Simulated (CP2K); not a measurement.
# P2 (diphosphorus): HF/STO-3G

Aim: the vertical electron affinity of P2 (diphosphorus) at HF/STO-3G, from 2 runs. 

Program for the calculation: CP2K 2026.2.

5 further runs of the same task are left out: 5 that didn't finish.

## Step 1: The system as given

The species is P2 (2 atoms), meant as a singlet with charge 0. SMILES: `P#P`. The bond length is the measured one.

Bond lengths: P1–P2 1.893 Å.

## Step 2: A single-point energy at HF/STO-3G

Contents of molecule.inp:

```
&GLOBAL
   PROJECT molecule
   RUN_TYPE ENERGY
   PRINT_LEVEL MEDIUM
&END GLOBAL
&FORCE_EVAL
   METHOD QS
   &DFT
      BASIS_SET_FILE_NAME ./sto_3g.basis
      POTENTIAL_FILE_NAME POTENTIAL
      ! Quickstep
      &QS
         METHOD GAPW
         EPS_DEFAULT 1.0E-10
      &END QS
      ! plane-wave cutoff in Ry
      &MGRID
         CUTOFF 280
         REL_CUTOFF 50
         NGRIDS 4
      &END MGRID
      ! no periodic images
      &POISSON
         PERIODIC NONE
         POISSON_SOLVER WAVELET
      &END POISSON
      &SCF
         SCF_GUESS ATOMIC
         EPS_SCF 1.0E-07
         MAX_SCF 150
         ADDED_MOS 3
         &DIAGONALIZATION
            ALGORITHM STANDARD
         &END DIAGONALIZATION
         &MIXING
            METHOD DIRECT_P_MIXING
            ALPHA 0.4
         &END MIXING
      &END SCF
      &XC
         &XC_FUNCTIONAL NONE
         &END XC_FUNCTIONAL
         ! exact exchange
         &HF
            FRACTION 1
            &SCREENING
               EPS_SCHWARZ 1.0E-10
            &END SCREENING
            &MEMORY
               MAX_MEMORY 1050
            &END MEMORY
         &END HF
      &END XC
      &PRINT
         &MOMENTS
            PERIODIC F
            REFERENCE COM
            MAX_MOMENT 1
         &END MOMENTS
         &MO ON
            ENERGIES T
            OCCUPATION_NUMBERS T
            NDIGITS 6
            &EACH
               QS_SCF 0
            &END EACH
            ADD_LAST NUMERIC
         &END MO
         &LOWDIN ON
         &END LOWDIN
         &HIRSHFELD OFF
         &END HIRSHFELD
         &MO_MOLDEN ON
            NDIGITS 8
         &END MO_MOLDEN
      &END PRINT
   &END DFT
   ! structure
   &SUBSYS
      ! vacuum box
      &CELL
         ABC 11.9 11.9 11.9
         PERIODIC NONE
      &END CELL
      &COORD
         UNIT bohr
         P      0.0000000     0.0000000     0.0000000
         P      0.0000000     0.0000000     3.5780074
      &END COORD
      &TOPOLOGY
         &CENTER_COORDINATES
         &END CENTER_COORDINATES
      &END TOPOLOGY
      &KIND P
         BASIS_SET STO-3G
         POTENTIAL ALL
         LEBEDEV_GRID 194
         RADIAL_GRID 100
      &END KIND
   &END SUBSYS
&END FORCE_EVAL
```

The run is started by

```bash
OMP_NUM_THREADS=1 cp2k.psmp molecule.inp > molecule.out
```

Standard output:

```text
CP2K| version string:                                       CP2K version 2026.2
[...]
 GLOBAL| Method name                                                        CP2K
[...]
 GLOBAL| Run type                                                         ENERGY
[...]
 DFT| Spin restricted Kohn-Sham (RKS) calculation                            RKS
 DFT| Multiplicity                                                             1
[...]
 DFT| Charge                                                                   0
[...]
 QS| Method:                                                                GAPW
[...]
 QS| Density cutoff [a.u.]:                                                140.0
[...]
 QS| Relative density cutoff [a.u.]:                                        25.0
[...]
                             - Atoms:                                          2
[...]
                             - Spherical basis functions:                     18
[...]
 Number of electrons:                                                         30
[...]
     1 P_Mix/Diag. 0.40E+00    0.9     0.92140348      -673.3985991389 -6.73E+02
[...]
    11 DIIS/Diag.  0.69E-08    0.5     8.3415E-09      -673.7566969856 -3.99E-10
  *** SCF run converged in    11 steps ***
[...]
  Overlap energy of the core charge distribution:               0.00000025213800
  Self energy of the core charge distribution:               -295.21547976336092
  Core Hamiltonian energy:                                   -377.11542276339276
  Hartree energy:                                              41.71648984488291
  Exchange-correlation energy:                                  0.00000000000000
  Hartree-Fock Exchange energy:                               -45.55821500953959
[...]
                     Mulliken Population Analysis
 #  Atom  Element  Kind  Atomic population                           Net charge
       1     P        1         15.000000                             -0.000000
       2     P        1         15.000000                              0.000000
 # Total charge                             30.000000                  0.000000
[...]
  Dipole moment [Debye]
    X=  0.3707910E-09 Y=  0.3707882E-09 Z= -0.4108694E-12  Total=      0.0000000
 ENERGY| Total FORCE_EVAL ( QS ) energy [hartree]           -673.756696985611597
[...]
```

It took 6.6 s on 1 thread of Arm Neoverse V2, shared host; peak memory 0.69 GiB.

## Step 3: The doublet anion at the same level

Contents of molecule.xyz:

```xyz
2

P      0.000000     0.000000     0.000000
P      0.000000     0.000000     1.893400
```

Contents of calc.inp:

```
&GLOBAL
 PROJECT calc
 RUN_TYPE ENERGY
 PRINT_LEVEL MEDIUM
&END GLOBAL

&FORCE_EVAL
 METHOD Quickstep
 &DFT
  BASIS_SET_FILE_NAME ./sto_3g.basis
  POTENTIAL_FILE_NAME POTENTIAL
  CHARGE -1
  MULTIPLICITY 2
  UNRESTRICTED_KOHN_SHAM T
  &QS
   METHOD GAPW
   EPS_DEFAULT 1.0E-10
  &END QS
  &MGRID
   CUTOFF 280
   REL_CUTOFF 50
   NGRIDS 4
  &END MGRID
  &POISSON
   PERIODIC NONE
   POISSON_SOLVER WAVELET
  &END POISSON
  &SCF
   SCF_GUESS ATOMIC
   EPS_SCF 1.0E-06
   MAX_SCF 50
   &OT ON
    MINIMIZER DIIS
    PRECONDITIONER FULL_ALL
   &END OT
   &OUTER_SCF
    EPS_SCF 1.0E-06
    MAX_SCF 10
   &END OUTER_SCF
  &END SCF
  &XC
   &XC_FUNCTIONAL NONE
   &END XC_FUNCTIONAL
   &HF
    FRACTION 1
    &SCREENING
     EPS_SCHWARZ 1.0E-10
     SCREEN_ON_INITIAL_P F
    &END SCREENING
    &INTERACTION_POTENTIAL
     POTENTIAL_TYPE COULOMB
    &END INTERACTION_POTENTIAL
    &MEMORY
     MAX_MEMORY 1050
    &END MEMORY
   &END HF
  &END XC
  &PRINT
   &MOMENTS
    PERIODIC F
    REFERENCE COM
    MAX_MOMENT 1
   &END MOMENTS
   &MO_CUBES
    NLUMO 3
    NHOMO -1
    WRITE_CUBE F
   &END MO_CUBES
   &LOWDIN ON
   &END LOWDIN
   &HIRSHFELD OFF
   &END HIRSHFELD
  &END PRINT
 &END DFT
 &SUBSYS
  &CELL
   ABC [angstrom] 11.9 11.9 11.9
   PERIODIC NONE
  &END CELL
  &TOPOLOGY
   COORD_FILE_NAME molecule.xyz
   COORD_FILE_FORMAT XYZ
   &CENTER_COORDINATES
   &END CENTER_COORDINATES
  &END TOPOLOGY
  &KIND P
   BASIS_SET STO-3G
   POTENTIAL ALL
   LEBEDEV_GRID 194
   RADIAL_GRID 100
  &END KIND
 &END SUBSYS
&END FORCE_EVAL
```

The run is started by

```bash
OMP_NUM_THREADS=1 cp2k.psmp -i calc.inp > calc.out 2>&1
```

Standard output:

```text
CP2K| version string:                                       CP2K version 2026.2
[...]
 GLOBAL| Method name                                                        CP2K
[...]
 GLOBAL| Run type                                                         ENERGY
[...]
 DFT| Spin unrestricted (spin-polarized) Kohn-Sham calculation               UKS
 DFT| Multiplicity                                                             2
[...]
 DFT| Charge                                                                  -1
[...]
 QS| Method:                                                                GAPW
[...]
 QS| Density cutoff [a.u.]:                                                140.0
[...]
 QS| Relative density cutoff [a.u.]:                                        25.0
[...]
                             - Atoms:                                          2
[...]
                             - Spherical basis functions:                     18
[...]
 Number of electrons:                                                         16
[...]
     1 OT DIIS     0.15E+00    0.9     0.70098734      -623.1573229608 -6.23E+02
[...]
    48 OT DIIS     0.15E+00    0.6     0.00000016      -673.5387485767 -3.51E-09
  *** SCF run converged in    48 steps ***
[...]
  Overlap energy of the core charge distribution:               0.00000025213785
  Self energy of the core charge distribution:               -295.21547976336092
  Core Hamiltonian energy:                                   -376.03143000893385
  Hartree energy:                                              41.05027366634559
  Exchange-correlation energy:                                  0.00000000000000
  Hartree-Fock Exchange energy:                               -46.18841935609422
[...]
                     Mulliken Population Analysis
 #  Atom  Element  Kind  Atomic population (alpha,beta) Net charge  Spin moment
       1     P        1         8.451164     7.001518    -0.452682     1.449645
       2     P        1         7.548838     7.998482    -0.547320    -0.449644
 # Total charge and spin       16.000002    15.000000    -1.000002     1.000001
[...]
  Dipole moment [Debye]
    X=  0.1193928E-05 Y= -0.3033592E-05 Z= -0.4904310E+00  Total=      0.4904310
[...]
 HOMO - LUMO gap [eV] :   12.295582
 ENERGY| Total FORCE_EVAL ( QS ) energy [hartree]           -673.538748576673925
[...]
```

Wall time 95 s (1 thread of Arm Neoverse V2, shared host); peak memory 0.73 GiB.

## Step 4: What came out

Level: HF/STO-3G.

```
                                         quantity          value
                         singlet P2: total energy  -673.75670 Eh
                        singlet P2: dipole moment         0.00 D
                          singlet P2: HOMO energy       -5.77 eV
                          singlet P2: LUMO energy        6.32 eV
                        singlet P2: HOMO–LUMO gap       12.09 eV
                      doublet anion: total energy  -673.53875 Eh
doublet anion: HOMO energy (highest over α and β)        6.43 eV
 doublet anion: LUMO energy (lowest over α and β)       16.81 eV
                              doublet anion: ⟨S²⟩          1.256
vertical electron affinity (to the doublet anion)      -5.931 eV
```

**Reading.** The anion lies 5.93 eV (572 kJ/mol) above the neutral: the electron isn't bound at this level, and such a value depends on the basis. Without diffuse functions anions come out too high. Hartree–Fock misses the correlation that binds many anions. In a minimal basis such a difference can be off by several eV, whatever the method. ⟨S²⟩ (doublet anion) is 1.26 where a pure doublet has 0.75: the reference is spin-contaminated. The HOMO (doublet anion) lies at positive energy, 6.43 eV: the electron is unbound at this level or held by a compact basis; values depend on the basis.
